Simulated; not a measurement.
Born–Oppenheimer molecular dynamics of CHF3 + HCN (or HNC) (8 atoms, charge 0, multiplicity 1). It starts from a relaxed structure.

Level of theory: UKS revPBE-D4/STO-3G.

- ensemble: NVT, Langevin thermostat
- time step: 0.25 fs
- steps asked: 400
- set temperature: 2000 K
- friction: 0.02 /fs
- seed: 953086

Frames 5 fs apart, positions in Å, forces in eV/Å.

Velocities at 7.5 fs (Å/ps):

```
C 0.29 15.22 1.36
N 4.89 -19.96 16.90
H 10.76 15.72 -8.42
F -0.84 9.54 2.13
C 0.64 8.80 3.86
F 10.27 -1.25 -15.91
F -1.25 -5.75 16.37
H -11.59 16.41 -2.58
```

```xyz
8
Properties=species:S:1:pos:R:3:forces:R:3 time_fs=7.5 energy_less_start_eV=0.370 T=1458
C 0.118 0.208 -1.928 0.21 0.42 -0.34
N -0.952 -0.333 -1.739 -0.04 -0.10 0.05
H 0.958 0.755 -2.414 -0.22 -0.34 0.52
F 0.935 0.381 0.279 -1.55 -0.38 0.83
C -0.200 -0.095 1.177 4.04 1.36 -0.16
F 0.421 -1.216 1.833 -1.45 0.67 -0.53
F -0.419 0.947 2.116 -0.11 -0.68 -0.30
H -1.061 -0.200 0.466 -0.87 -0.94 -0.09
8
Properties=species:S:1:pos:R:3:forces:R:3 time_fs=12.5 energy_less_start_eV=0.397 T=1690
C 0.082 0.277 -1.901 -1.38 -1.60 -0.06
N -0.915 -0.433 -1.653 2.57 2.12 -0.85
H 0.980 0.790 -2.402 -1.33 -0.60 0.93
F 0.919 0.433 0.288 -1.17 0.18 0.70
C -0.153 -0.050 1.177 0.67 -0.13 -0.55
F 0.457 -1.226 1.755 -1.19 1.02 -0.23
F -0.427 0.932 2.203 0.35 -1.15 -1.21
H -1.130 -0.274 0.476 1.48 0.17 1.27
8
Properties=species:S:1:pos:R:3:forces:R:3 time_fs=17.5 energy_less_start_eV=0.397 T=1567
C 0.011 0.315 -1.883 0.17 -1.00 0.07
N -0.835 -0.507 -1.606 -0.49 0.25 -0.29
H 0.916 0.792 -2.252 0.15 0.62 -0.12
F 0.898 0.468 0.310 0.05 1.14 -0.30
C -0.085 -0.045 1.161 -0.88 -0.91 2.32
F 0.517 -1.237 1.679 -0.23 0.57 0.57
F -0.465 0.899 2.255 1.02 -1.51 -1.99
H -1.044 -0.428 0.632 0.21 0.83 -0.26
8
Properties=species:S:1:pos:R:3:forces:R:3 time_fs=22.5 energy_less_start_eV=0.700 T=1240
C -0.028 0.315 -1.857 2.73 1.57 -0.63
N -0.783 -0.558 -1.600 -2.76 -2.26 0.38
H 0.879 0.868 -2.112 -0.13 0.59 -0.21
F 0.874 0.514 0.330 0.82 1.83 -1.16
C -0.039 -0.062 1.165 -1.74 -0.25 3.35
F 0.601 -1.235 1.594 0.51 -0.43 1.30
F -0.511 0.857 2.257 1.60 -1.25 -1.47
H -1.006 -0.445 0.772 -1.05 0.20 -1.56
8
Properties=species:S:1:pos:R:3:forces:R:3 time_fs=27.5 energy_less_start_eV=0.546 T=2046
C -0.034 0.337 -1.835 -0.47 -1.78 0.41
N -0.787 -0.612 -1.603 1.16 2.03 -0.80
H 0.785 1.060 -2.078 -0.77 -0.29 0.01
F 0.883 0.594 0.338 -0.07 0.90 -0.28
C -0.010 -0.092 1.179 -2.73 0.38 0.37
F 0.731 -1.237 1.539 -0.59 0.14 0.93
F -0.546 0.799 2.217 1.81 -0.94 -0.27
H -1.073 -0.349 0.690 1.64 -0.44 -0.38
8
Properties=species:S:1:pos:R:3:forces:R:3 time_fs=32.5 energy_less_start_eV=0.651 T=2101
C -0.038 0.330 -1.799 -0.50 0.02 0.15
N -0.780 -0.635 -1.606 1.28 1.60 -0.59
H 0.530 1.298 -2.049 -0.76 -1.57 0.25
F 0.890 0.695 0.349 -1.08 -0.18 0.71
C -0.032 -0.095 1.192 3.10 -0.29 -1.24
F 0.891 -1.244 1.502 -2.38 1.99 0.49
F -0.575 0.736 2.179 0.91 -0.41 0.90
H -0.903 -0.365 0.552 -0.57 -1.17 -0.67
8
Properties=species:S:1:pos:R:3:forces:R:3 time_fs=37.5 energy_less_start_eV=0.965 T=2223
C -0.043 0.295 -1.772 0.62 2.80 -0.33
N -0.747 -0.647 -1.618 -1.51 -3.29 0.42
H 0.076 1.343 -2.008 1.00 0.68 -0.26
F 0.893 0.804 0.407 -1.47 -0.89 0.70
C 0.008 -0.107 1.181 2.40 -1.40 -2.27
F 1.015 -1.234 1.485 -2.63 2.57 0.46
F -0.621 0.666 2.176 0.81 -1.00 0.06
H -0.783 -0.583 0.416 0.77 0.52 1.23
8
Properties=species:S:1:pos:R:3:forces:R:3 time_fs=42.5 energy_less_start_eV=1.002 T=2362
C -0.037 0.277 -1.770 -0.92 2.23 -0.35
N -0.727 -0.693 -1.592 -0.27 -2.27 0.22
H -0.191 1.341 -2.014 1.25 0.23 -0.12
F 0.830 0.896 0.491 -0.92 -1.29 -0.32
C 0.077 -0.175 1.141 0.67 0.46 0.62
F 1.080 -1.188 1.466 -1.24 1.53 0.65
F -0.633 0.577 2.186 1.20 -1.79 -0.79
H -0.683 -0.776 0.491 0.23 0.92 0.10
8
Properties=species:S:1:pos:R:3:forces:R:3 time_fs=47.5 energy_less_start_eV=1.211 T=2395
C -0.084 0.264 -1.747 -2.67 -1.11 0.14
N -0.694 -0.796 -1.538 1.79 1.65 -0.60
H -0.166 1.339 -2.022 0.91 -0.30 0.02
F 0.736 0.962 0.564 0.18 -1.15 -1.22
C 0.168 -0.253 1.105 -3.44 4.72 1.70
F 1.113 -1.127 1.434 2.73 -1.64 1.87
F -0.631 0.488 2.203 1.42 -2.54 -1.24
H -0.531 -0.841 0.449 -0.93 0.38 -0.67
8
Properties=species:S:1:pos:R:3:forces:R:3 time_fs=52.5 energy_less_start_eV=1.209 T=2561
C -0.166 0.233 -1.692 -1.62 -2.15 -0.56
N -0.639 -0.911 -1.496 1.64 3.61 -0.71
H 0.045 1.261 -2.121 0.03 -1.06 0.61
F 0.623 1.019 0.622 0.92 -0.76 -1.82
C 0.197 -0.268 1.103 -4.90 4.84 1.31
F 1.186 -1.052 1.459 3.44 -2.02 1.99
F -0.644 0.405 2.208 1.08 -2.70 -0.90
H -0.433 -0.851 0.350 -0.58 0.24 0.09
8
Properties=species:S:1:pos:R:3:forces:R:3 time_fs=57.5 energy_less_start_eV=0.790 T=2594
C -0.271 0.187 -1.662 1.96 2.52 -1.61
N -0.581 -0.953 -1.476 -1.04 -1.77 0.34
H 0.297 1.073 -2.054 -0.88 -0.40 0.49
F 0.509 1.072 0.634 0.84 -0.22 -1.73
C 0.100 -0.180 1.161 1.86 -1.25 -0.20
F 1.296 -0.998 1.506 -1.62 1.63 0.28
F -0.666 0.321 2.203 -0.80 -1.25 1.63
H -0.421 -0.882 0.382 -0.33 0.74 0.79
8
Properties=species:S:1:pos:R:3:forces:R:3 time_fs=62.5 energy_less_start_eV=1.279 T=2115
C -0.336 0.169 -1.668 1.94 -0.29 -0.60
N -0.562 -1.004 -1.452 -1.07 -0.13 -0.01
H 0.451 0.895 -1.950 -0.84 0.63 -0.01
F 0.388 1.113 0.634 0.83 -0.20 -1.10
C 0.062 -0.135 1.222 4.22 -2.19 -2.32
F 1.387 -0.926 1.534 -3.19 2.22 -0.24
F -0.713 0.223 2.221 -2.12 0.36 4.72
H -0.538 -0.805 0.530 0.23 -0.41 -0.44
```

Of the whole run (100 fs, mean temperature of the second half 2115 K): A run of 0.1 ps of so small a system gives no equilibrium averages. Limits of this set-up: minimal basis.

The run took 25 min on 1 thread of Arm Neoverse N1, on a shared host, peak memory 0.11 GiB.
